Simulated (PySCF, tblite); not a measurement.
A complex of hydrogen bromide and dimethyl ether

A gas-phase complex of hydrogen bromide and dimethyl ether; neutral, singlet. The structure comes from a short search (6 tight-binding starts) and was relaxed by PBE0-D3(BJ)/def2-SVPD; another way of binding may lie lower. No frequency run checks that it is a minimum.

```csv
part,name,SMILES,atoms,charge,multiplicity
1,hydrogen bromide,Br,1–2,0,1
2,dimethyl ether,COC,3–11,0,1
```

```xyz
11

Br    0.466    0.366   -0.676
H    -0.955   -0.015   -0.598
C    -3.318    0.810   -0.366
O    -2.554   -0.372   -0.394
C    -2.737   -1.192    0.736
H    -3.075    1.381   -1.270
H    -3.078    1.417    0.523
H    -4.395    0.572   -0.362
H    -3.782   -1.537    0.796
H    -2.480   -0.652    1.663
H    -2.074   -2.057    0.626
```
(Å; atoms numbered from 1)

| contact | kind (by geometry) | distance (Å) | angle (°) |
| --- | --- | --- | --- |
| H2···O4 | hydrogen bond | 1.651 | 175 |

Interaction energies are complex less parts, with the parts frozen as they stand in it; counterpoise-corrected, in kcal/mol (PySCF).

(1) Give the interaction energy at each level run.

(2) What holds them together? Decompose the wB97M-D3(BJ)/def2-TZVPD energy: frozen parts, their antisymmetrised product, then relaxation.

The parts were also relaxed and run alone, at the levels used for the complex: shieldings by PBE0/pcSseg-2; core levels by delta-SCF with SCAN, pcX-2 on the ionised atom and pcseg-1 elsewhere, spin-free X2C.

(3) How do these values change when the complex forms?

## Answers

(1) 
```csv
level,interaction,superposition error removed
wB97M-D3(BJ)/def2-TZVPD,-6.54,-0.21
PBE0-D3(BJ)/def2-TZVPD,-7.99,-0.21
RI-MP2/def2-TZVPD,-7.23,-1.54
```

(2) electrostatic -18.1, Pauli repulsion +26.9, orbital relaxation -13.6, dispersion correction -1.8 kcal/mol, which sum to the value before the counterpoise correction; the Pauli term holds the exchange-correlation of the frozen density too. Of the attraction, 54 % is electrostatic, 41 % is orbital relaxation, 5 % is dispersion correction.

(3) 
| property | alone | in the complex | change |
| --- | --- | --- | --- |
| Br1–H2 bond (Å) | 1.424 | 1.474 | +0.050 |
| shielding of H2 (ppm) | 30.82 | 22.60 | -8.22 |
| shielding of O4 (ppm) | 331.6 | 303.0 | -28.6 |
| shielding of Br1 (ppm) | 2589.3 | 2736.5 | +147.3 |
| C3 1s core level (eV) | 292.25 | 292.86 | +0.62 |
| O4 1s core level (eV) | 538.55 | 539.41 | +0.86 |

Density functionals tend to overstate the lengthening and the red shift of so strongly bound an X–H bond.

Shieldings and excitations lack spin-orbit coupling, which matters at and next to atoms heavier than Zn.

The 5 runs behind this took 5.7 min in all, one thread each of Arm Neoverse N1 on a shared host, launched as `OMP_NUM_THREADS=1 python cluster_run.py task.json out`.
